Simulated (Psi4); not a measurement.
**BNH4 (BH2(NH2)) at CCSD/2ZaPa-NR**

Aim: the energy difference between two shapes of BNH4 (BH2(NH2)) at CCSD/2ZaPa-NR, from 2 runs. 

The calculation is run with Psi4 1.11.

1 further run of the same task is left out (set aside as unsound or not needed).

### 1 The molecule

BNH4: 6 atoms, total charge 0, spin state singlet. SMILES: `[H]B([H])N`. The shape is that of a GFN2-xTB optimisation.

Bond lengths: B1–N4 1.378 Å, B1–H2 1.171 Å, B1–H3 1.171 Å, N4–H5 1.007 Å, N4–H6 1.007 Å. Angles: B1–N4–H5 123.8°, B1–N4–H6 123.7°, H2–B1–N4 118.8°, H3–B1–N4 119.0°, H5–N4–H6 112.5°, H2–B1–H3 122.1°.

### 2 The energy at CCSD/2ZaPa-NR

bh4n.py

```python
import psi4

psi4.set_memory(1600000000)
psi4.set_num_threads(1)
psi4.core.set_output_file('run.log', False)

geom = psi4.geometry("""
0 1
B      0.341950     0.595150     0.003650
H      1.330110     0.674300     0.627440
H     -0.078600     1.496820    -0.614110
N     -0.345390    -0.598720    -0.003870
H     -1.199300    -0.750580    -0.515060
H     -0.048780    -1.416960     0.501960
no_reorient
no_com
""")

psi4.set_options(dict(basis='2ZaPa-NR', scf_type='pk'))

e_tot, wfn = psi4.energy("ccsd", molecule=geom, return_wfn=True)
print('E =', round(e_tot, 9))
```

Run with:

```sh
python bh4n.py
```

run.log:

```text
[...]
  Running in c1 symmetry.
[...]
  Nuclear repulsion =   32.535476564421579
[...]
  Multiplicity = 1
[...]
  Nalpha       = 8
  Nbeta        = 8
[...]
    Number of basis functions: 60
[...]
   @RHF iter   1:   -81.41087009138462   -7.32761e-01   7.28841e-03 ADIIS/DIIS
[...]
   @RHF iter  10:   -81.50582516025221   -4.97380e-12   3.68893e-09 DIIS
[...]
    Orbital Energies [Eh]
    ---------------------
    Doubly Occupied:
       1A    -15.557176     2A     -7.583094     3A     -1.162933
       4A     -0.722299     5A     -0.683447     6A     -0.556986
       7A     -0.465106     8A     -0.438999
[...]
  @RHF Final Energy:   -81.50582516025221
   => Energetics <=
    Nuclear Repulsion Energy =             32.5354765644215789
    One-Electron Energy =                -173.7425245233503688
    Two-Electron Energy =                  59.7012227986765893
    Total Energy =                        -81.5058251602522148
[...]
 Multipole Moments:
 ------------------------------------------------------------------------------------
     Multipole            Electronic (a.u.)      Nuclear  (a.u.)        Total (a.u.)
 ------------------------------------------------------------------------------------
 L = 1.  Multiply by 2.5417464519 to convert [e a0] to [Debye]
 Dipole X            :          0.9935330           -1.3314065           -0.3378735
 Dipole Y            :          1.7040856           -2.2898000           -0.5857144
 Dipole Z            :          0.0126508           -0.0162705           -0.0036197
 Magnitude           :                                                    0.6761900
[...]
      * MP2 total energy                      =  -81.779480964067446
[...]
      * CCSD total energy                     =  -81.806263872605726
```

Standard output:

```text
E = -81.806263873
```

Run time: 3.9 s. Hardware: 1 thread of Intel Xeon 6975P-C (Granite Rapids), shared host; peak memory 0.33 GiB.

### 3 The distorted shape at the same level

bh4n.inp

```
memory 1600 mb

molecule system {
  0 1
  B
  H 1 1.185098
  H 1 1.255623 2 119.4719
  N 1 1.371402 2 117.4181 3 179.15517
  H 4 0.971657 1 120.71624 2 179.25227
  H 4 0.945982 5 109.18531 1 175.54676
  no_reorient
  no_com
}

set basis 2ZaPa-NR
set scf_type pk

energy("ccsd")
```

Run with:

```sh
psi4 bh4n.inp bh4n.out -n 1
```

bh4n.out:

```text
[...]
  Running in c1 symmetry.
[...]
  Nuclear repulsion =   32.761041311107014
[...]
  Multiplicity = 1
[...]
  Nalpha       = 8
  Nbeta        = 8
[...]
    Number of basis functions: 60
[...]
   @RHF iter   1:   -81.40298157845831   -6.95015e-01   7.50385e-03 ADIIS/DIIS
[...]
   @RHF iter  10:   -81.49938507442533   -7.04858e-12   7.56027e-09 DIIS
[...]
    Orbital Energies [Eh]
    ---------------------
    Doubly Occupied:
       1A    -15.551301     2A     -7.595009     3A     -1.185363
       4A     -0.736984     5A     -0.698003     6A     -0.556274
       7A     -0.454213     8A     -0.445466
[...]
  @RHF Final Energy:   -81.49938507442533
   => Energetics <=
    Nuclear Repulsion Energy =             32.7610413111070145
    One-Electron Energy =                -174.0756236424677184
    Two-Electron Energy =                  59.8151972569353632
    Total Energy =                        -81.4993850744253336
[...]
 Multipole Moments:
 ------------------------------------------------------------------------------------
     Multipole            Electronic (a.u.)      Nuclear  (a.u.)        Total (a.u.)
 ------------------------------------------------------------------------------------
 L = 1.  Multiply by 2.5417464519 to convert [e a0] to [Debye]
 Dipole X            :          0.0015713           -0.0420929           -0.0405216
 Dipole Y            :         -0.3717109           -0.2651384           -0.6368493
 Dipole Z            :         -0.1187678           -0.2431571           -0.3619249
 Magnitude           :                                                    0.7336270
[...]
      * MP2 total energy                      =  -81.770778353589648
[...]
      * CCSD total energy                     =  -81.797790820530935
[...]
```

Run time: 3.9 s. Hardware: 1 thread of Intel Xeon 6975P-C (Granite Rapids), shared host; peak memory 0.33 GiB.

### 4 What came out

At CCSD/2ZaPa-NR:

| quantity | value |
| --- | --- |
| first shape: total energy | -81.80626 Eh |
| first shape: HOMO energy (Hartree–Fock orbitals) | -11.95 eV |
| first shape: LUMO energy (Hartree–Fock orbitals) | 1.08 eV |
| first shape: HOMO–LUMO gap (Hartree–Fock orbitals) | 13.02 eV |
| first shape: correlation energy | -300.4 mEh |
| first shape: T1 diagnostic | 0.012 |
| distorted shape: total energy | -81.79779 Eh |
| distorted shape: HOMO energy (Hartree–Fock orbitals) | -12.12 eV |
| distorted shape: LUMO energy (Hartree–Fock orbitals) | 1.06 eV |
| distorted shape: HOMO–LUMO gap (Hartree–Fock orbitals) | 13.18 eV |
| distorted shape: correlation energy | -298.4 mEh |
| distorted shape: T1 diagnostic | 0.011 |
| energy change with the atoms displaced | 0.231 eV |

With the atoms displaced the energy rises by 0.23 eV (5.3 kcal/mol). The first shape isn't relaxed at this level, so the change isn't measured from a minimum.
